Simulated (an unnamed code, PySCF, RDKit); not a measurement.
Pair of molecules: H2O (SMILES O) (first 3 atoms) with C2H4 (SMILES C=C); geometry from B3LYP-D3(BJ)/def2-TZVP, rigid monomers moved along the line of their centres of mass till H3···C5 is 2.24 Å.
(charge 0, multiplicity 1):
```xyz
9

O      0.1368     0.0734    -0.5066
H     -0.6768     0.5221    -0.7576
H      0.1165     0.0402     0.4589
C     -0.3081    -0.5772     2.5674
C      0.3202     0.5902     2.6176
H     -1.3876    -0.6460     2.6292
H      0.2316    -1.5110     2.4663
H      1.3998     0.6594     2.5597
H     -0.2199     1.5235     2.7223
```

Monomers are frozen at their geometry in the pair; levels with a basis set take the counterpoise correction. Rows marked so take none. RDKit's UFF carries no charges.

Correlated levels freeze the cores. CBS: X⁻³ extrapolation of the correlation energy, Hartree–Fock from the larger set. Rows in 6-31G* carry no dispersion term and start afresh at each structure (6-31G* with six Cartesian d functions).

Run with the unnamed code with Gaussian orbitals; PySCF for 6-31G* rows; RDKit for the force fields. Values without a source in brackets are computed.

### Question
Estimate the interaction energy that HF/6-31G* (no counterpoise) returns for this input.

### Answer
-0.2 kcal/mol

### Question
Give the interaction energy at the level UFF.

### Answer
13.1 kcal/mol

### Question
Estimate the interaction energy that MP2/CBS(aug-cc-pVDZ, aug-cc-pVTZ) + ΔCCSD(T)/aug-cc-pVDZ returns for this input.

### Answer
-1.7 kcal/mol
